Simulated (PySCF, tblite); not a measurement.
# C3H4O2, a complex of two parts: NMR shifts, interaction energy, infrared bands, spin-spin couplings and core binding energies, part 2 of 3

tblite 0.8.0 and PySCF 2.14.0. Atoms count from 0, parts from 1. The steps go on from the part before.

## 6. Interaction energy: PBE0-D3(BJ)/def2-TZVPD

The job: settings as JSON, then the geometry in Å.

```
{"job": {"kind": "inter", "xc": "PBE0", "basis": "def2-TZVPD", "disp": "d3bj"}, "charge": 0, "multiplicity": 1, "parts": [{"atoms": "0-2", "charge": 0, "multiplicity": 1}, {"atoms": "3-8", "charge": 0, "multiplicity": 1}]}
O     -1.253559    -0.411657    -0.474202
C     -0.174583    -0.135874    -0.151152
O      0.911608     0.130265     0.157121
C     -1.021012     1.236187     2.865984
C     -1.233664     2.243300     2.020638
H     -0.009741     0.934288     3.148504
H     -1.848688     0.678670     3.311122
H     -0.404692     2.803928     1.581568
H     -2.243093     2.550357     1.738970
```

Method: PBE0-D3(BJ)/def2-TZVPD interaction energy, counterpoise and uncorrected, gas phase.

The program printed:

```text
part 1, own basis, geometry of the cluster
coarse grid: 3264 points
cycle   1  E = -188.3416555283  dE =  6.362e-01  |g| = 8.426e-01  |ddm| = 1.641e+00
cycle   2  E = -188.1010629967  dE =  2.406e-01  |g| = 1.475e+00  |ddm| = 1.072e+00
cycle   3  E = -188.4668889912  dE = -3.658e-01  |g| = 2.698e-02  |ddm| = 6.457e-01
cycle   4  E = -188.4669888107  dE = -9.982e-05  |g| = 1.118e-02  |ddm| = 2.897e-02
cycle   5  E = -188.4670122240  dE = -2.341e-05  |g| = 2.719e-03  |ddm| = 7.607e-03
cycle   6  E = -188.4670121117  dE =  1.123e-07  |g| = 2.724e-03  |ddm| = 2.322e-03
final grid: 33624 points
cycle   7  E = -188.4671949793  dE =  2.314e-06  |g| = 1.206e-02  |ddm| = 3.670e-02
cycle   8  E = -188.4671287570  dE =  6.622e-05  |g| = 2.293e-02  |ddm| = 1.439e-02
cycle   9  E = -188.4672173051  dE = -8.855e-05  |g| = 2.939e-03  |ddm| = 1.032e-02
cycle  10  E = -188.4672188067  dE = -1.502e-06  |g| = 3.157e-04  |ddm| = 1.366e-03
cycle  11  E = -188.4672188251  dE = -1.840e-08  |g| = 4.314e-05  |ddm| = 1.983e-04
cycle  12  E = -188.4672188255  dE = -3.625e-10  |g| = 2.240e-06  |ddm| = 2.771e-05
converged SCF energy = -188.4672188255

part 2, own basis, geometry of the cluster
coarse grid: 4656 points
cycle   1  E = -78.4974682805  dE = -1.202e-02  |g| = 2.706e-01  |ddm| = 1.586e+00
cycle   2  E = -78.4959141517  dE =  1.554e-03  |g| = 2.844e-01  |ddm| = 4.692e-01
cycle   3  E = -78.5174133873  dE = -2.150e-02  |g| = 5.054e-03  |ddm| = 2.228e-01
cycle   4  E = -78.5174212032  dE = -7.816e-06  |g| = 6.036e-04  |ddm| = 8.245e-03
final grid: 43904 points
cycle   5  E = -78.5122598078  dE = -1.795e-05  |g| = 4.685e-03  |ddm| = 9.731e-02
cycle   6  E = -78.5122593315  dE =  4.763e-07  |g| = 4.814e-03  |ddm| = 8.374e-03
cycle   7  E = -78.5122653351  dE = -6.004e-06  |g| = 1.961e-04  |ddm| = 3.683e-03
cycle   8  E = -78.5122653359  dE = -8.446e-10  |g| = 1.847e-04  |ddm| = 2.748e-04
cycle   9  E = -78.5122653447  dE = -8.770e-09  |g| = 1.817e-05  |ddm| = 1.150e-04
cycle  10  E = -78.5122653448  dE = -8.120e-11  |g| = 1.116e-06  |ddm| = 2.331e-05
converged SCF energy = -78.5122653448

part 1, own basis, relaxed alone
coarse grid: 3264 points
cycle   1  E = -188.3416602924  dE =  6.361e-01  |g| = 8.421e-01  |ddm| = 1.642e+00
cycle   2  E = -188.1015101822  dE =  2.402e-01  |g| = 1.473e+00  |ddm| = 1.075e+00
cycle   3  E = -188.4667324751  dE = -3.652e-01  |g| = 2.694e-02  |ddm| = 6.474e-01
cycle   4  E = -188.4668324203  dE = -9.995e-05  |g| = 1.107e-02  |ddm| = 2.909e-02
cycle   5  E = -188.4668561372  dE = -2.372e-05  |g| = 1.800e-03  |ddm| = 7.486e-03
cycle   6  E = -188.4668566062  dE = -4.691e-07  |g| = 2.123e-04  |ddm| = 1.166e-03
final grid: 33624 points
cycle   7  E = -188.4672278042  dE = -5.121e-06  |g| = 1.038e-02  |ddm| = 3.634e-02
cycle   8  E = -188.4671961983  dE =  3.161e-05  |g| = 1.725e-02  |ddm| = 1.070e-02
cycle   9  E = -188.4672447891  dE = -4.859e-05  |g| = 3.723e-04  |ddm| = 7.227e-03
cycle  10  E = -188.4672448159  dE = -2.673e-08  |g| = 6.482e-05  |ddm| = 2.715e-04
cycle  11  E = -188.4672448166  dE = -6.843e-10  |g| = 2.531e-05  |ddm| = 4.379e-05
converged SCF energy = -188.4672448166

part 2, own basis, relaxed alone
coarse grid: 4656 points
cycle   1  E = -78.4974200275  dE = -1.039e-02  |g| = 2.713e-01  |ddm| = 1.585e+00
cycle   2  E = -78.4958323156  dE =  1.588e-03  |g| = 2.853e-01  |ddm| = 4.699e-01
cycle   3  E = -78.5174587197  dE = -2.163e-02  |g| = 5.063e-03  |ddm| = 2.232e-01
cycle   4  E = -78.5174665553  dE = -7.836e-06  |g| = 5.776e-04  |ddm| = 8.086e-03
final grid: 43904 points
cycle   5  E = -78.5122869437  dE = -1.907e-05  |g| = 4.857e-03  |ddm| = 9.448e-02
cycle   6  E = -78.5122864653  dE =  4.784e-07  |g| = 4.983e-03  |ddm| = 8.173e-03
cycle   7  E = -78.5122929064  dE = -6.441e-06  |g| = 1.131e-04  |ddm| = 3.834e-03
cycle   8  E = -78.5122929094  dE = -2.971e-09  |g| = 1.984e-05  |ddm| = 2.569e-04
cycle   9  E = -78.5122929095  dE = -8.764e-11  |g| = 5.257e-06  |ddm| = 4.980e-05
converged SCF energy = -78.5122929095

cluster
final grid: 77528 points
cycle   1  E = -266.9807987860  dE = -8.193e-04  |g| = 1.015e-02  |ddm| = 3.684e-01
cycle   2  E = -266.9808063594  dE = -7.573e-06  |g| = 1.108e-02  |ddm| = 2.753e-02
cycle   3  E = -266.9808251356  dE = -1.878e-05  |g| = 5.466e-03  |ddm| = 7.621e-03
cycle   4  E = -266.9808303856  dE = -5.250e-06  |g| = 1.072e-03  |ddm| = 2.988e-03
cycle   5  E = -266.9808305562  dE = -1.707e-07  |g| = 5.520e-04  |ddm| = 1.041e-03
cycle   6  E = -266.9808306121  dE = -5.587e-08  |g| = 6.132e-05  |ddm| = 5.765e-04
cycle   7  E = -266.9808306129  dE = -7.904e-10  |g| = 1.408e-05  |ddm| = 5.648e-05
converged SCF energy = -266.9808306129

part 1 in the basis of the cluster
final grid: 77528 points
cycle   1  E = -188.4672526335  dE = -3.371e-05  |g| = 3.451e-04  |ddm| = 2.196e-01
cycle   2  E = -188.4672526849  dE = -5.144e-08  |g| = 6.127e-05  |ddm| = 7.197e-03
cycle   3  E = -188.4672526840  dE =  8.475e-10  |g| = 9.841e-05  |ddm| = 3.100e-04
cycle   4  E = -188.4672526856  dE = -1.580e-09  |g| = 7.067e-06  |ddm| = 4.467e-05
cycle   5  E = -188.4672526856  dE = -4.064e-12  |g| = 5.130e-06  |ddm| = 5.700e-06
converged SCF energy = -188.4672526856

part 2 in the basis of the cluster
final grid: 77528 points
cycle   1  E = -78.5123412280  dE = -7.501e-05  |g| = 6.570e-04  |ddm| = 2.284e-01
cycle   2  E = -78.5123415853  dE = -3.573e-07  |g| = 2.561e-04  |ddm| = 1.214e-02
cycle   3  E = -78.5123415973  dE = -1.200e-08  |g| = 1.765e-04  |ddm| = 9.841e-04
cycle   4  E = -78.5123416055  dE = -8.242e-09  |g| = 2.915e-06  |ddm| = 2.004e-04
cycle   5  E = -78.5123416055  dE = -2.927e-12  |g| = 2.070e-06  |ddm| = 1.190e-05
converged SCF energy = -78.5123416055

Interaction energy (kcal/mol)
  counterpoise       -1.812
  uncorrected        -1.881
  dispersion part    -1.036
  deformation         0.034
  binding            -1.779

Decomposition of the uncorrected value (kcal/mol)
  electrostatic      -1.854
  Pauli               1.544
  orbital            -0.534
  dispersion         -1.036

Charge of each part in the cluster: -0.004 0.004
```

Run time: 39 s. Hardware: 1 thread of Arm Neoverse N1, shared host; peak memory 0.6 GiB.

Counterpoise interaction energy: -1.81 kcal/mol.

## 7. Interaction energy: MP2/def2-TZVPD

The job: settings as JSON, then the geometry in Å.

```
{"job": {"kind": "inter", "xc": "MP2", "basis": "def2-TZVPD"}, "charge": 0, "multiplicity": 1, "parts": [{"atoms": "0-2", "charge": 0, "multiplicity": 1}, {"atoms": "3-8", "charge": 0, "multiplicity": 1}]}
O     -1.253559    -0.411657    -0.474202
C     -0.174583    -0.135874    -0.151152
O      0.911608     0.130265     0.157121
C     -1.021012     1.236187     2.865984
C     -1.233664     2.243300     2.020638
H     -0.009741     0.934288     3.148504
H     -1.848688     0.678670     3.311122
H     -0.404692     2.803928     1.581568
H     -2.243093     2.550357     1.738970
```

With the program's defaults for keys left out, this is: MP2/def2-TZVPD interaction energy, counterpoise and uncorrected, gas phase.

The program printed:

```text
part 1, own basis, geometry of the cluster
final grid: 33624 points
cycle   1  E = -187.5999903495  dE =  6.660e-01  |g| = 7.771e-01  |ddm| = 1.560e+00
cycle   2  E = -187.6664696183  dE = -6.648e-02  |g| = 5.522e-01  |ddm| = 6.371e-01
cycle   3  E = -187.7162323398  dE = -4.976e-02  |g| = 4.523e-02  |ddm| = 2.893e-01
cycle   4  E = -187.7167076288  dE = -4.753e-04  |g| = 1.177e-02  |ddm| = 4.079e-02
cycle   5  E = -187.7167637979  dE = -5.617e-05  |g| = 2.516e-03  |ddm| = 1.079e-02
cycle   6  E = -187.7167672668  dE = -3.469e-06  |g| = 5.832e-04  |ddm| = 3.925e-03
cycle   7  E = -187.7167673877  dE = -1.209e-07  |g| = 1.607e-04  |ddm| = 8.385e-04
cycle   8  E = -187.7167673926  dE = -4.918e-09  |g| = 7.920e-05  |ddm| = 1.167e-04
cycle   9  E = -187.7167673939  dE = -1.225e-09  |g| = 7.476e-06  |ddm| = 4.526e-05
cycle  10  E = -187.7167673939  dE = -1.933e-11  |g| = 5.147e-07  |ddm| = 1.039e-05
converged SCF energy = -187.7167673939

part 2, own basis, geometry of the cluster
final grid: 43904 points
cycle   1  E = -78.0434549107  dE =  8.881e-02  |g| = 2.318e-01  |ddm| = 1.482e+00
cycle   2  E = -78.0628172882  dE = -1.936e-02  |g| = 6.007e-02  |ddm| = 2.066e-01
cycle   3  E = -78.0643490893  dE = -1.532e-03  |g| = 1.292e-02  |ddm| = 8.836e-02
cycle   4  E = -78.0644037494  dE = -5.466e-05  |g| = 2.637e-03  |ddm| = 1.486e-02
cycle   5  E = -78.0644073422  dE = -3.593e-06  |g| = 6.409e-04  |ddm| = 5.437e-03
cycle   6  E = -78.0644076256  dE = -2.835e-07  |g| = 1.403e-04  |ddm| = 2.335e-03
cycle   7  E = -78.0644076430  dE = -1.735e-08  |g| = 1.861e-05  |ddm| = 5.096e-04
cycle   8  E = -78.0644076432  dE = -1.894e-10  |g| = 8.236e-06  |ddm| = 9.017e-05
converged SCF energy = -78.0644076432

part 1, own basis, relaxed alone
final grid: 33624 points
cycle   1  E = -187.6000598164  dE =  6.662e-01  |g| = 7.771e-01  |ddm| = 1.560e+00
cycle   2  E = -187.6665365641  dE = -6.648e-02  |g| = 5.521e-01  |ddm| = 6.370e-01
cycle   3  E = -187.7162731518  dE = -4.974e-02  |g| = 4.522e-02  |ddm| = 2.893e-01
cycle   4  E = -187.7167483185  dE = -4.752e-04  |g| = 1.177e-02  |ddm| = 4.079e-02
cycle   5  E = -187.7168044613  dE = -5.614e-05  |g| = 2.515e-03  |ddm| = 1.078e-02
cycle   6  E = -187.7168079287  dE = -3.467e-06  |g| = 5.755e-04  |ddm| = 3.924e-03
cycle   7  E = -187.7168080500  dE = -1.213e-07  |g| = 1.156e-04  |ddm| = 8.416e-04
cycle   8  E = -187.7168080539  dE = -3.862e-09  |g| = 1.308e-05  |ddm| = 1.065e-04
cycle   9  E = -187.7168080540  dE = -7.017e-11  |g| = 9.819e-07  |ddm| = 1.948e-05
converged SCF energy = -187.7168080540

part 2, own basis, relaxed alone
final grid: 43904 points
cycle   1  E = -78.0435180387  dE =  9.097e-02  |g| = 2.318e-01  |ddm| = 1.483e+00
cycle   2  E = -78.0628759005  dE = -1.936e-02  |g| = 6.005e-02  |ddm| = 2.072e-01
cycle   3  E = -78.0644064722  dE = -1.531e-03  |g| = 1.287e-02  |ddm| = 8.850e-02
cycle   4  E = -78.0644606833  dE = -5.421e-05  |g| = 2.637e-03  |ddm| = 1.478e-02
cycle   5  E = -78.0644642615  dE = -3.578e-06  |g| = 6.401e-04  |ddm| = 5.432e-03
cycle   6  E = -78.0644645433  dE = -2.819e-07  |g| = 1.396e-04  |ddm| = 2.338e-03
cycle   7  E = -78.0644645606  dE = -1.726e-08  |g| = 1.474e-05  |ddm| = 5.130e-04
cycle   8  E = -78.0644645608  dE = -1.743e-10  |g| = 1.967e-06  |ddm| = 1.071e-04
converged SCF energy = -78.0644645608

cluster
final grid: 7912 points
cycle   1  E = -265.7810529124  dE = -5.771e-04  |g| = 7.838e-03  |ddm| = 3.213e-01
cycle   2  E = -265.7810879660  dE = -3.505e-05  |g| = 2.614e-03  |ddm| = 4.730e-02
cycle   3  E = -265.7810918415  dE = -3.876e-06  |g| = 1.587e-03  |ddm| = 8.966e-03
cycle   4  E = -265.7810926220  dE = -7.805e-07  |g| = 4.003e-04  |ddm| = 2.709e-03
cycle   5  E = -265.7810927029  dE = -8.091e-08  |g| = 1.352e-04  |ddm| = 7.110e-04
cycle   6  E = -265.7810927110  dE = -8.037e-09  |g| = 6.146e-05  |ddm| = 2.944e-04
cycle   7  E = -265.7810927123  dE = -1.360e-09  |g| = 1.492e-05  |ddm| = 8.801e-05
cycle   8  E = -265.7810927125  dE = -1.589e-10  |g| = 4.995e-06  |ddm| = 4.398e-05
converged SCF energy = -265.7810927125

part 1 in the basis of the cluster
final grid: 7912 points
cycle   1  E = -187.7167960142  dE = -2.821e-05  |g| = 1.054e-03  |ddm| = 2.085e-01
cycle   2  E = -187.7167964687  dE = -4.545e-07  |g| = 1.518e-04  |ddm| = 2.043e-02
cycle   3  E = -187.7167964795  dE = -1.083e-08  |g| = 1.577e-05  |ddm| = 2.721e-03
cycle   4  E = -187.7167964796  dE = -5.616e-11  |g| = 8.770e-06  |ddm| = 1.127e-04
converged SCF energy = -187.7167964796

part 2 in the basis of the cluster
final grid: 7912 points
cycle   1  E = -78.0644773049  dE = -6.843e-05  |g| = 1.703e-03  |ddm| = 2.015e-01
cycle   2  E = -78.0644799918  dE = -2.687e-06  |g| = 3.753e-04  |ddm| = 3.227e-02
cycle   3  E = -78.0644801692  dE = -1.774e-07  |g| = 6.278e-05  |ddm| = 8.015e-03
cycle   4  E = -78.0644801730  dE = -3.760e-09  |g| = 2.043e-05  |ddm| = 5.096e-04
cycle   5  E = -78.0644801733  dE = -3.237e-10  |g| = 6.114e-06  |ddm| = 9.274e-05
converged SCF energy = -78.0644801733

Interaction energy (kcal/mol)
  counterpoise       -1.531
  uncorrected        -2.077
  dispersion part     0.000
  deformation         0.013
  binding            -1.519

Decomposition of the uncorrected value (kcal/mol)
  electrostatic      -2.276
  Pauli               2.716
  orbital            -0.387
  dispersion          0.000
  correlation        -2.130

Charge of each part in the cluster: -0.000 0.000
```

Run time: 13 s. Hardware: 1 thread of Arm Neoverse N1, shared host; peak memory 0.48 GiB.

In short: -1.53 kcal/mol with counterpoise, basis-set superposition error 0.55.

## 8. Infrared spectrum: PBE0-D3(BJ)/def2-SVPD

The job: settings as JSON, then the geometry in Å.

```
{"job": {"kind": "irdft", "xc": "PBE0", "basis": "def2-SVPD", "disp": "d3bj", "grid": 2}, "charge": 0, "multiplicity": 1, "parts": [{"atoms": "0-2", "charge": 0, "multiplicity": 1}, {"atoms": "3-8", "charge": 0, "multiplicity": 1}]}
O     -1.253559    -0.411657    -0.474202
C     -0.174583    -0.135874    -0.151152
O      0.911608     0.130265     0.157121
C     -1.021012     1.236187     2.865984
C     -1.233664     2.243300     2.020638
H     -0.009741     0.934288     3.148504
H     -1.848688     0.678670     3.311122
H     -0.404692     2.803928     1.581568
H     -2.243093     2.550357     1.738970
```

With the program's defaults for keys left out, this is: PBE0-D3(BJ)/def2-SVPD harmonic vibrations by differences of gradients, gas phase.

The program printed:

```text
coarse grid: 7912 points
cycle   1  E = -266.5069613862  dE =  5.948e-01  |g| = 8.325e-01  |ddm| = 3.725e+00
cycle   2  E = -266.2838719727  dE =  2.231e-01  |g| = 1.408e+00  |ddm| = 1.845e+00
cycle   3  E = -266.6408319123  dE = -3.570e-01  |g| = 6.252e-02  |ddm| = 1.187e+00
cycle   4  E = -266.6417207516  dE = -8.888e-04  |g| = 2.629e-02  |ddm| = 1.174e-01
cycle   5  E = -266.6418877627  dE = -1.670e-04  |g| = 5.820e-03  |ddm| = 3.559e-02
cycle   6  E = -266.6418904056  dE = -2.643e-06  |g| = 4.550e-03  |ddm| = 7.467e-03
cycle   7  E = -266.6418943824  dE = -3.977e-06  |g| = 3.662e-04  |ddm| = 3.536e-03
final grid: 77528 points
cycle   8  E = -266.6922426539  dE = -9.414e-06  |g| = 1.072e-02  |ddm| = 6.740e-02
cycle   9  E = -266.6922114535  dE =  3.120e-05  |g| = 1.710e-02  |ddm| = 2.158e-02
cycle  10  E = -266.6922642427  dE = -5.279e-05  |g| = 1.105e-03  |ddm| = 1.287e-02
cycle  11  E = -266.6922645490  dE = -3.063e-07  |g| = 1.080e-04  |ddm| = 1.504e-03
cycle  12  E = -266.6922645497  dE = -7.109e-10  |g| = 1.020e-04  |ddm| = 2.068e-04
cycle  13  E = -266.6922645515  dE = -1.795e-09  |g| = 3.457e-05  |ddm| = 9.711e-05
cycle  14  E = -266.6922645517  dE = -2.444e-10  |g| = 2.207e-06  |ddm| = 3.243e-05
converged SCF energy = -266.6922645517

mode    cm-1     km/mol
  1      20.0      0.00
  2      52.1      0.07
  3      57.1      0.07
  4      70.0      0.03
  5     114.9      0.40
  6     670.8     57.01
  7     685.2     25.42
  8     821.0      0.19
  9     975.0    103.69
 10     985.4      0.18
 11    1060.2      0.01
 12    1214.5      0.01
 13    1361.5      0.25
 14    1410.8      0.18
 15    1435.7     12.68
 16    1702.8      0.26
 17    2499.1    625.24
 18    3144.4      8.36
 19    3159.9      0.02
 20    3236.0      0.02
 21    3261.0      8.16
```

Wall time 11 min (1 thread of Arm Neoverse N1, shared host); peak memory 0.66 GiB.

The strongest bands and the atoms that carry them:

```csv
cm⁻¹,km/mol,atoms
671,57.0,"C1 72 %, O2 14 %, O0 14 %"
685,25.4,"C1 73 %, O2 14 %, O0 14 %"
975,103.7,"H8 23 %, H7 22 %, H5 21 %, H6 20 %"
1436,12.7,"H6 22 %, H5 22 %, H7 22 %, H8 22 %"
2499,625.2,"C1 73 %, O0 14 %, O2 14 %"
3144,8.4,"H6 27 %, H5 25 %, H7 23 %, H8 20 %"
```

Strongest bands of the parts alone (cm⁻¹, km/mol): part 1: 684 (33), 684 (33), 2501 (717); part 2: 970 (94), 1438 (12), 3260 (13).

On forming the cluster at 298.15 K and 1 atm (harmonic, kcal/mol): zero-point energy +0.42, all enthalpy terms beyond the electronic energy +0.89, −TΔS +5.66.

[end of part 2 of 3]
